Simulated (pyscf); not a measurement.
H₃Si–SiH(SiH₃)–SiH₃ + water (H₂O) → HO–SiH₂–SiH(SiH₃)–SiH₃ + hydrogen (H₂), a four-centre exchange (singlet surface; H–Si, H–O broken, O–Si, H–H formed). Optimised with ωB97X-D3(BJ)/def2-SVP in PySCF. Energies in kcal/mol from the separated reactants.

Small-basis levels: PySCF, no dispersion term, spherical d functions. AM1 to PM7: differences of heats of formation from MOPAC, which are fitted to 298 K values and so differ in kind from electronic energies by zero-point and thermal terms. GFN2-xTB: tblite. Cost: rough CPU time at the saddle relative to B3LYP/6-31G*, from one job on a shared machine.

```json
[
 {"level": "BP86/6-31G*", "barrier": "32.0", "reaction energy": "-15.3", "cost": "2"},
 {"level": "B3LYP/STO-3G", "barrier": "43.2", "reaction energy": "-10.4", "cost": "0.6"},
 {"level": "B3LYP/3-21G", "barrier": "23.9", "reaction energy": "-24.8", "cost": "0.7"},
 {"level": "B3LYP/LANL2DZ", "barrier": "46.9", "reaction energy": "-5.5", "cost": "0.6"},
 {"level": "B3LYP/6-31G*", "barrier": "38.3", "reaction energy": "-16.1", "cost": "1"},
 {"level": "M06-2X/6-31G*", "barrier": "34.3", "reaction energy": "-18.2", "cost": "2"},
 {"level": "B3LYP/6-311+G**", "barrier": "44.6", "reaction energy": "-7.6", "cost": "2"},
 {"level": "PBE/def2-SVP", "barrier": "…", "reaction energy": "-12.1", "cost": "2"},
  {"level": "GFN2-xTB", "barrier": "33.0", "reaction energy": "-19.3", "cost": "–"},
  {"level": "AM1", "barrier": "…", "reaction energy": "-0.9", "cost": "–"},
  {"level": "PM6", "barrier": "25.7", "reaction energy": "-40.6", "cost": "–"},
  {"level": "PM7", "barrier": "41.9", "reaction energy": "-55.3", "cost": "–"},
 {"level": "ωB97M-D3(BJ)/def2-TZVP", "barrier": "…", "reaction energy": "-14.0", "cost": "–"}
]
```

Task: What belongs in the gaps?

Result: 
- PBE/def2-SVP, barrier: 26.6
- AM1, barrier: 59.6
- ωB97M-D3(BJ)/def2-TZVP, barrier: 34.8

Against the last row the barrier runs from -11.0 (B3LYP/3-21G) to +24.8 kcal/mol (AM1). ωB97M-D3(BJ)/def2-TZVP has limits of its own. On the reactant side the descent ends in a complex (not fully relaxed), 4.0 kcal/mol under the separated species and 39.6 kcal/mol under the saddle at ωB97X-D3(BJ)/def2-TZVP. HO–SiH₂–SiH(SiH₃)–SiH₃ lies 19.9 kcal/mol over its isomer H₃Si–SiH₂–O–SiH₂–SiH₃ (electronic energy, ωB97M-D3(BJ)/def2-TZVP). One saddle was located; it need not be the lowest between these sides.
